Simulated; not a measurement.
Several starts with the same atoms were relaxed. [formaldehyde]+. Multiplicity 2 throughout.

Atoms are numbered as in this geometry, which each start damages in one way:

```xyz
4

C      0.0003    -0.0001     0.0000
O      1.1728    -0.2140    -0.0042
H     -0.7531    -0.8054     0.0012
H     -0.4201     1.0195     0.0030
```
Charge +1, spin multiplicity 2.

The numbers are results of frozen-core CCSD(T)/def2-TZVP, unrestricted, not measurements.

```tsv
	start	first stationary point	final structure	point group	ΔE (kcal/mol)
A	every atom displaced at random, sigma 0.40 A	minimum	same bonds	C2v	0.0
B	bond C1-H3 stretched by 1.4 A	minimum of the loosely bound pieces	complex of CHO + H (closest contact H···H 2.8 Å, total charge +1)	Cs	25.8
C	bond C1-O2 stretched by 0.5 A	minimum	same bonds	C2v	0.0
D	all coordinates scaled by 1.25	minimum	same bonds	C2v	0.0
E	all coordinates scaled by 0.88	minimum	same bonds	C2v	0.0
F	every atom displaced at random, sigma 0.10 A	minimum	same bonds	C2v	0.0
G	positions of C1 and O2 exchanged	minimum	lost C–H, C–H; formed O–H, O–H (bonds: 1 C–O, 2 H–O)	C2v	60.0
```

ΔE is the electronic energy of the final structure above the lowest one found. Bonds are judged by distance (1.2 times the sum of covalent radii, 1.32 for bridging hydrogen, 1.5 where pieces are held stiffly; atoms across a flat four-ring of two O, N, S or halogen bridges, and doubly bridged s-block atoms, are not joined). An optimiser finds the nearest stationary point, so a lower structure may exist.
B: Which piece holds the charge and spin is not read from the run.
B: Distances between the pieces and their soft modes are only loosely converged.
